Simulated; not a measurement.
This script drives the DFT code, driven from Python.

The script, `torsion.py`:
```python
'''Energy of C4H4Cl(+) as one group turns about a bond.'''

import warnings

import dft as az
from ase import Atoms

BASIS_SET = 'def2-SVP'
FUNCTIONAL = 'r2SCAN'
DISPERSION = 'd3bj'
CHARGE = 1
FMAX = 0.02


def main() -> None:
    warnings.simplefilter('ignore', az.DeckWarning)

    atoms = Atoms(['C', 'C', 'C', 'C', 'Cl', 'H', 'H', 'H', 'H'], positions=[
        [-1.1643, -0.0606, -0.1503],
        [-0.0593, -0.1641, 0.8315],
        [1.1998, -0.7423, 0.5205],
        [1.1611, 0.564, 0.75],
        [1.6498, 1.7098, -0.3946],
        [-1.9073, -0.8398, 0.0477],
        [-0.8258, -0.1756, -1.1858],
        [-1.6654, 0.9085, -0.0586],
        [1.6113, -1.1999, -0.3605],
    ])

    # relax first, so that the scan starts from a minimum
    first = (
        az.Crystal.molecule_from_ase(atoms).calculation()
        .basis(gaussian=BASIS_SET)
        .functional(FUNCTIONAL, dispersion=DISPERSION)
        .charge(CHARGE)
        .accuracy('medium')
        .relax(force_tolerance=FMAX, max_steps=80)
    )
    atoms.positions = first.run(threads=1).report['positions_ang']

    start = atoms.get_dihedral(2, 1, 0, 5)
    energies = {}
    for turn in range(0, 121, 15):
        turned = atoms.copy()
        turned.set_dihedral(2, 1, 0, 5, start + turn, indices=[0, 5, 6, 7])
        base = (
            az.Crystal.molecule_from_ase(turned).calculation()
            .basis(gaussian=BASIS_SET)
            .functional(FUNCTIONAL, dispersion=DISPERSION)
            .charge(CHARGE)
            .accuracy('medium')
        )
        energies[round((start + turn) % 360)] = base.run(threads=1).report['free_energy_ev']
    floor = min(energies.values())
    print('dihedral C2-C1-C0-H5 (deg)   E - E(min) (kcal/mol)')
    for angle, e in sorted(energies.items()):
        print(f'{angle:8d} {23.060548 * (e - floor):14.3f}  ' + '#' * int(30 * (e - floor) / max(max(energies.values()) - floor, 1e-9)))


if __name__ == '__main__':
    main()
```

It is started by `python torsion.py`. How long does it take on 1 thread of Arm Neoverse V2 (shared host), and how much memory does it need?

It took about 2.4 min, with a peak of 0.26 GiB, for 10 runs of the engine.

```console
$ python torsion.py
dihedral C2-C1-C0-H5 (deg)   E - E(min) (kcal/mol)
       4          0.000
      19          0.092  ##
      34          0.327  #########
      49          0.626  #################
      64          0.887  #########################
      79          1.035  #############################
      94          1.045  ##############################
     109          0.936  ##########################
     124          0.755  #####################
```

The settings weren't tested for convergence. The scan is rigid and the energies are electronic, in a modest basis. With rigid groups the curve can differ much from the relaxed path, the start wasn't checked as a minimum of this torsion, and equivalent turns needn't return to the same energy. A dispersion term here runs with damping parameters fitted for another variant or functional. The script silences the warnings on its input, which a real study should read.
